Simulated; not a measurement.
System: CCl₃, charge -1, multiplicity 1. It need not be the lowest isomer of its formula. Whether it binds its extra electron was not tested at this geometry. SMILES: Cl[C-](Cl)Cl
Geometry from a B3LYP-D3(BJ)/def2-TZVP optimisation:
```
C
Cl 1 1.9137
Cl 1 1.9137 2 102.97
Cl 1 1.9137 2 102.97 3 106.82
```
Charge -1, spin multiplicity 1.

Parts of the frozen-core correlation energy in STO-3G (hartree). Frozen orbitals: 16; correlated occupied orbitals by spin: 13 and 13; virtual: 3 and 3. No spin-orbit coupling. Non-relativistic.

```csv
term,value
reference (HF),-1401.03578
MP2 opposite-spin,-0.05759
MP2 same-spin,-0.00843
CCSD correlation,-0.08486
(T),-0.00245
FCI minus CCSD(T),-0.00045
T1 diagnostic,0.009
largest doubles amplitude,0.072
```
